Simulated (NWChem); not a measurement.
A series in which one site is exchanged, each optimised at PBE0/def2-SVP with NWChem, gas phase unless a solvent is named. Some are not confirmed as minima by frequencies. def2 effective core potentials on Hf; no spin-orbit coupling.

A: [F][HfH]([F])[F] (HfHF₃; site = Hf)
B: [F][TiH]([F])[F] (TiHF3; site = Ti)
C: FC(F)F (CHF3; site = C)
D: [F][GeH]([F])[F] (GeHF₃; site = Ge)

**Question.** Rank them by vertical ionisation energy, ΔSCF, B3LYP/def2-SVP (eV), lowest first.

**Answer.** A (11.95), B (12.30), D (13.78), C (14.17)
